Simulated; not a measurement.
For Si (P6₃/mmc, No. 194, 4 atoms in the cell; start mp-165; another form than the element's usual one), PBE-D4 (PAW) gives:

| Property | Value |
|---|---|
| lattice parameter a | 3.815 Å |
| lattice parameter c | 6.311 Å |

Task: What does r²SCAN-D4 (PAW) give for the same quantities?

Result: 
- lattice constant a: 3.821 Å (increases by 0.2 %)
- lattice parameter c: 6.325 Å (rises by 0.2 %)

Changes are worked out from the printed values.

Unless a cell is named, each level is at its own relaxed cell (PBE-D4 19.88, r²SCAN-D4 19.99 Å³/atom).

Caveats: the relaxation could not lower the start's symmetry, so the cell can be a saddle point above a distorted one (PBE-D4, r²SCAN-D4). The program's density-functional and Hartree–Fock values are scalar-relativistic unless marked +SOC, with PAW data made under PBE.

A start named mp-… is a Materials Project structure, which need not be a measured phase.
